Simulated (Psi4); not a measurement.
**B2PLYP/6-31G(d) (density fitting with cc-pvdz-jkfit, density fitting for correlation, spherical functions, sweep point 2) run of O3 (ozone)**

Aim: the vertical ionisation energy of O3 (ozone) at B2PLYP/6-31G* (density fitting with cc-pvdz-jkfit, density fitting for correlation, spherical functions, sweep point 2), from 2 runs. The job is set up through a Python script.

The results are computed with Psi4 1.11.

2 further runs of the same task are left out: 2 set aside as unsound or not needed.

### Step 1. Starting point

The species is O3 (3 atoms), meant as a singlet with charge 0. SMILES: `O=[O+][O-]`. The shape is that of a PBE0-D4/def2-TZVP optimisation.

Bond lengths: O1–O2 1.238 Å, O2–O3 1.238 Å. Angles: O1–O2–O3 118.4°.

### Step 2. A single-point energy at B2PLYP/6-31G(d) (density fitting with cc-pvdz-jkfit, density fitting for correlation, spherical functions, sweep point 2)

The input, run.py:

```python
import psi4

psi4.set_memory(1600000000)
psi4.set_num_threads(1)
psi4.core.set_output_file('o3.out', False)

molecule = psi4.geometry("""
O      1.60381056    -1.01270423     0.77384285
O     -0.43255831    -0.60017702    -0.30122234
O     -1.17125225     1.61288125    -0.47262050
units au
symmetry c1
""")

psi4.set_options({
    'puream': True,
    'scf_type': 'df',
    'dft_radial_points': 99,
    'dft_spherical_points': 590,
    'num_frozen_docc': 3,
    'df_basis_scf': 'cc-pvdz-jkfit',
})

result = psi4.energy('b2plyp/6-31G*', molecule=molecule)
print(f'b2plyp/6-31G* energy: {result:.10f} Eh')
```

On the command line:

```bash
$ python run.py
```

o3.out:

```text
[...]
  Running in c1 symmetry.
[...]
  Nuclear repulsion =   70.641648351295615
[...]
  Multiplicity = 1
[...]
  Nalpha       = 12
  Nbeta        = 12
[...]
    Number of basis functions: 42
[...]
   @DF-RKS iter   1:  -224.87330708023975   -2.12735e-01   1.50655e-02 DIIS/ADIIS
[...]
   @DF-RKS iter   9:  -225.01526554845421   -9.56479e-09   5.84356e-07 DIIS
[...]
    Orbital Energies [Eh]
    ---------------------
    Doubly Occupied:
       1A    -20.065498     2A    -19.866529     3A    -19.866434
       4A     -1.557060     5A     -1.255887     6A     -0.898001
       7A     -0.700984     8A     -0.694793     9A     -0.681124
      10A     -0.433153    11A     -0.417493    12A     -0.413373
[...]
  @DF-RKS Final Energy:  -225.01526554845421
   => Energetics <=
    Nuclear Repulsion Energy =             70.6416483512956148
    One-Electron Energy =                -448.8138275952438789
    Two-Electron Energy =                 165.3862487583397751
    DFT Exchange-Correlation Energy =     -12.2293350628456956
    Empirical Dispersion Energy =           0.0000000000000000
    VV10 Nonlocal Energy =                  0.0000000000000000
    Total Energy =                       -225.0152655484542095
[...]
 Multipole Moments:
 ------------------------------------------------------------------------------------
     Multipole            Electronic (a.u.)      Nuclear  (a.u.)        Total (a.u.)
 ------------------------------------------------------------------------------------
 L = 1.  Multiply by 2.5417464519 to convert [e a0] to [Debye]
 Dipole X            :         -0.1793794            0.0000000           -0.1793794
 Dipole Y            :         -0.2062611           -0.0000000           -0.2062611
 Dipole Z            :         -0.0000000            0.0000000           -0.0000000
 Magnitude           :                                                    0.2733507
[...]
```

Standard output:

```text
b2plyp/6-31G* energy: -225.2229180674 Eh
```

Wall time 2.5 s (1 thread of Intel Xeon 6975P-C (Granite Rapids), shared host); peak memory 0.39 GiB.

### Step 3. The doublet cation

The input, o3.py:

```python
import psi4

psi4.set_memory(1600000000)
psi4.set_num_threads(1)
psi4.set_output_file('output.dat', False)

geom = psi4.geometry("""
1 2
O      1.60381056    -1.01270423     0.77384285
O     -0.43255831    -0.60017702    -0.30122234
O     -1.17125225     1.61288125    -0.47262050
units au
symmetry c1
""")

psi4.set_options({
    'basis': '6-31G*',
    'reference': 'uks',
    'puream': True,
    'scf_type': 'df',
    'dft_radial_points': 99,
    'dft_spherical_points': 590,
    'num_frozen_docc': 3,
    'df_basis_scf': 'cc-pvdz-jkfit',
    'maxiter': 150,
})

E, wfn = psi4.energy("b2plyp", molecule=geom, return_wfn=True)
print(f'b2plyp energy: {E:.10f} Eh')
```

On the command line:

```bash
$ python o3.py
```

output.dat:

```text
[...]
  Running in c1 symmetry.
[...]
  Nuclear repulsion =   70.641648351295615
[...]
  Multiplicity = 2
[...]
  Nalpha       = 12
  Nbeta        = 11
[...]
    Number of basis functions: 42
[...]
   @DF-UKS iter   1:  -224.32655922460177    3.34013e-01   1.74722e-02 ADIIS/DIIS
[...]
   @DF-UKS iter  12:  -224.53568448873642   -8.40785e-09   7.65426e-07 DIIS
[...]
   @S^2 Observed:                7.728240098E-01
[...]
    Orbital Energies [Eh]
    ---------------------
    Alpha Occupied:
       1A    -20.487033     2A    -20.315355     3A    -20.315252
       4A     -1.966438     5A     -1.676117     6A     -1.309887
       7A     -1.105519     8A     -1.088023     9A     -1.080699
      10A     -0.858211    11A     -0.858150    12A     -0.809551
    Alpha Virtual:
      13A     -0.506606    14A     -0.184092    15A     -0.093786
      16A      0.445995    17A      0.509058    18A      0.517675
      19A      0.528868    20A      0.603989    21A      0.624692
      22A      0.662815    23A      0.697399    24A      0.708109
      25A      0.756871    26A      1.091876    27A      1.104945
[...]
  @DF-UKS Final Energy:  -224.53568448873642
   => Energetics <=
    Nuclear Repulsion Energy =             70.6416483512956148
    One-Electron Energy =                -439.2294102173578949
    Two-Electron Energy =                 156.0455455915732159
    DFT Exchange-Correlation Energy =     -11.9934682142473577
    Empirical Dispersion Energy =           0.0000000000000000
    VV10 Nonlocal Energy =                  0.0000000000000000
    Total Energy =                       -224.5356844887364218
[...]
 Multipole Moments:
 ------------------------------------------------------------------------------------
     Multipole            Electronic (a.u.)      Nuclear  (a.u.)        Total (a.u.)
 ------------------------------------------------------------------------------------
 L = 1.  Multiply by 2.5417464519 to convert [e a0] to [Debye]
 Dipole X            :         -0.0564393            0.0000000           -0.0564393
 Dipole Y            :         -0.0645542           -0.0000000           -0.0645542
 Dipole Z            :         -0.0000000            0.0000000           -0.0000000
 Magnitude           :                                                    0.0857475
[...]
```

Standard output:

```text
b2plyp energy: -224.7750215719 Eh
```

Wall time 4.2 s (1 thread of Intel Xeon 6975P-C (Granite Rapids), shared host); peak memory 0.39 GiB.

### Step 4. Outcome

Level: B2PLYP/6-31G* (density fitting with cc-pvdz-jkfit, density fitting for correlation, spherical functions, sweep point 2), 3 core orbitals frozen.

| quantity | value |
| --- | --- |
| singlet O3: total energy | -225.22292 Eh |
| singlet O3: HOMO energy (SCF part's orbitals) | -11.25 eV |
| singlet O3: LUMO energy (SCF part's orbitals) | -3.11 eV |
| singlet O3: HOMO–LUMO gap (SCF part's orbitals) | 8.14 eV |
| doublet cation: total energy | -224.77502 Eh |
| doublet cation: HOMO energy (SCF part's orbitals) (highest over α and β) | -20.31 eV |
| doublet cation: LUMO energy (SCF part's orbitals) (lowest over α and β) | -14.72 eV |
| doublet cation: ⟨S²⟩ | 0.773 |
| vertical ionisation energy (to the doublet cation) | 12.188 eV |

The vertical ionisation energy comes to 12.19 eV (1176 kJ/mol). −ε(HOMO) before ionisation, 11.25 eV, is 0.94 eV below this ionisation energy.
